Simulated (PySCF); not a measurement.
## Simulated absorption spectrum

Species: C6H10.
Z-matrix (Å and degrees, GFN2-xTB geometry), rows numbered from 1:
```
C 
C   1  1.5289
C   2  1.4877  1  111.33
C   3  1.4981  2  132.06  1   -90.75
C   3  1.4831  2  136.82  1   179.99
C   5  1.4981  3   60.33  4   117.48
H   1  1.0874  2  110.25  3    59.71
H   1  1.0875  2  110.27  3   -59.95
H   1  1.0875  2  110.55  3   179.88
H   2  1.0940  1  109.48  3  -120.88
H   2  1.0940  1  109.41  3   120.91
H   4  1.0851  3  119.60  5  -108.09
H   4  1.0834  3  117.43  5   107.53
H   5  1.0681  3  135.63  4  -121.27
H   6  1.0837  3  117.40  5  -107.58
H   6  1.0852  3  119.59  5   108.03
```

Method: TDDFT CAM-B3LYP/def2-SVPD, vertical, gas phase, core orbitals frozen in the response in PySCF 2.14.0, density-fitted response routines.

Computed states:

```
state  E (eV)       f
   S1    6.87   0.024
   S2    7.22   0.043
   S3    7.54  0.0002
   S4    7.64   0.046
   S5    8.34   0.080
   S6    8.40  0.0086
   S7    8.48   0.015
   S8    8.60   0.024
```

Each state is given a Gaussian of 0.3 eV full width at half maximum, with ε(max) = 2.175×10⁸ f / Δν̃ (Δν̃ the width in cm⁻¹). The width is an assumption, not a result. The curve ends short of the highest state used, and states not computed would add to its high-energy end.

Problem. Give the broadened spectrum and its maxima.

Solution. 
| E (eV) | ε (L mol⁻¹ cm⁻¹) |
| --- | --- |
| 6.42 | 4 |
| 6.46 | 12 |
| 6.51 | 41 |
| 6.55 | 94 |
| 6.60 | 231 |
| 6.64 | 427 |
| 6.69 | 801 |
| 6.73 | 1186 |
| 6.78 | 1691 |
| 6.83 | 2082 |
| 6.87 | 2230 |
| 6.92 | 2210 |
| 6.96 | 2123 |
| 7.01 | 2119 |
| 7.05 | 2317 |
| 7.10 | 2830 |
| 7.14 | 3331 |
| 7.19 | 3800 |
| 7.23 | 3874 |
| 7.28 | 3529 |
| 7.32 | 3013 |
| 7.37 | 2363 |
| 7.41 | 2060 |
| 7.46 | 2135 |
| 7.50 | 2547 |
| 7.55 | 3297 |
| 7.59 | 3844 |
| 7.64 | 4152 |
| 7.68 | 3978 |
| 7.73 | 3291 |
| 7.77 | 2533 |
| 7.82 | 1591 |
| 7.86 | 987 |
| 7.91 | 491 |
| 7.95 | 299 |
| 8.00 | 295 |

Maxima: 180 nm (6.89 eV), ε about 2200, made up of S1 (94%); 172 nm (7.22 eV), ε about 3900, made up of S2 (98%); 162 nm (7.64 eV), ε about 4200, made up of S4 (99%) (ε in L mol⁻¹ cm⁻¹; maxima over ε = 5, shares over 10%). At its high-energy end, 8.00 eV, the curve is still rising (ε about 300, from S4 and S5).

Problem. What would ε be at 7.64 eV, the highest of these maxima, with half the width (0.15 eV)?

Solution. About 8240 L mol⁻¹ cm⁻¹ against 4150, a factor of about 1.98; a lone state at its own centre would give exactly 2.

Problem. Coming from long wavelengths, where does ε first pass 100 L mol⁻¹ cm⁻¹?

Solution. At about 189 nm (6.55 eV), 0.32 eV below S1.

Problem. On this curve, what absorbance would a 10⁻⁴ mol/L sample give at 193 nm over a 1 cm path?

Solution. 193 nm is 6.424 eV, where ε is about 4.8 L mol⁻¹ cm⁻¹, so A = ε c l ≈ 0.00048 (Beer–Lambert, with the gas-phase spectrum and the assumed width).

The run took 48 s on one thread of an Arm Neoverse N1 (shared host).

One conformer stands for the species.
